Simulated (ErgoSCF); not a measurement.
# UHF/3-21G run of OH (SMILES [OH])

Aim: the vertical electron affinity of OH at UHF/3-21G, from 2 runs. 

Program for the calculation: ErgoSCF 3.8.

12 further runs of the same task are left out: 1 that didn't finish, 11 set aside as unsound or not needed.

## Step 1: The molecule

OH has 2 atoms, charge 0, and is taken as a doublet. As SMILES, `[OH]`. The coordinates come from a PBE0-D4/def2-TZVP relaxation.

Bond lengths: O1–H2 0.973 Å.

## Step 2: The energy at UHF/3-21G

job.ego

```
# HF on HO
set_nthreads("env")
molecule_inline Angstrom
O  0.415880 -0.133150 0.214550
H  -0.415880 0.133150 -0.214550
EOF
basis = "3-21G"
tmpdir = "."
scf.output_mulliken_pop = 1
scf.use_diagonalization = 1
scf.max_number_of_iterations = 120
spin_polarization = 1
run "HF"
```

The basis set 3-21G is read from a file made from the Basis Set Exchange's data (not shown).

Command:

```console
$ ergo < job.ego
```

Log:

```text
[...]
INSC SCF_general constructor, number of basis functions: 11
[...]
INSC Energy   1 =        -48.12165287726
[...]
INDE E_LUMO =          0.17630949882
[...]
INSC Energy  11 =        -74.97008989548  ( diff     -0.000000000014893 )
[...]
RESC CONVERGED after  11 iterations.
RESC FINAL ENERGY:        -74.97008989548
RESC FINAL <S2> =          0.75315032879
[...]
INSC SCF: dipole_moment_x [atomic units] =      -0.66806015
INSC SCF: dipole_moment_y [atomic units] =       0.21388913
INSC SCF: dipole_moment_z [atomic units] =      -0.34464823
[...]
```

Wall time 0.73 s (1 thread of Arm Neoverse N1, shared host); peak memory 0.26 GiB.

## Step 3: The singlet anion at the same level

mol.xyz

```xyz
2
HO
O      0.415880    -0.133150     0.214550
H     -0.415880     0.133150    -0.214550
```

run.inp

```
# HF on HO
set_nthreads(1)
molecule "mol.xyz"
charge = -1
tmpdir = "."
scf.max_number_of_iterations = 120
basis = "3-21G"
scf.output_mulliken_pop = 1
scf.use_diagonalization = 1
run "HF"
```

The basis set 3-21G is read from a file made from the Basis Set Exchange's data (not shown).

Command:

```console
$ ergo < run.inp
```

Log:

```text
[...]
INSC SCF_general constructor, number of basis functions: 11
[...]
INSC Energy   1 =        -50.53673260180
[...]
INDE E_LUMO =          0.66468923909
[...]
INSC Energy  10 =        -74.86667187532  ( diff     -0.000000000000284 )
[...]
RESC CONVERGED after  10 iterations.
RESC FINAL ENERGY:        -74.86667187532
[...]
INSC SCF: dipole_moment_x [atomic units] =      -1.01428730
INSC SCF: dipole_moment_y [atomic units] =       0.32473876
INSC SCF: dipole_moment_z [atomic units] =      -0.52326474
[...]
```

It took 0.67 s on 1 thread of Arm Neoverse N1, shared host; peak memory 0.26 GiB.

## Step 4: Results

At UHF/3-21G:

| quantity | value |
| --- | --- |
| doublet OH: total energy | -74.97009 Eh |
| doublet OH: dipole moment | 1.99 D |
| doublet OH: ⟨S²⟩ | 0.753 |
| singlet anion: total energy | -74.86667 Eh |
| vertical electron affinity (to the singlet anion) | -2.814 eV |

**Reading.** The anion lies 2.81 eV (272 kJ/mol) above the neutral: the electron isn't bound at this level, and such a value depends on the basis. Without diffuse functions anions come out too high. Hartree–Fock misses the correlation that binds many anions.
